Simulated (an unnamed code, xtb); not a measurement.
Constitutional and geometric isomers with formula C4H8. All species are isolated molecules in the gas phase. One relaxed conformer stands for each flexible species; it need not be the lowest. Strings in code marks are SMILES.

Quantity: electronic energy of isomers of C4H8 relative to `C=C(C)C`, in eV.

Level 1: frozen-core MP2/cc-pVTZ // CAM-B3LYP-D3(BJ)/def2-TZVP (unnamed code)
Level 2: HF/cc-pVTZ // CAM-B3LYP-D3(BJ)/def2-TZVP (unnamed code)
Level 3: GFN2-xTB (xtb)

```csv
species,level 1,level 2,level 3
`CC1CC1`,0.296,0.48,-0.059
`C/C=C\C`,0.106,0.090,0.096
`C1CCC1`,0.317,0.50,-0.277
`C/C=C/C`,0.059,0.020,0.030
`C=CCC` (C–C–C–C torsion 120°),0.169,0.123,0.203
```
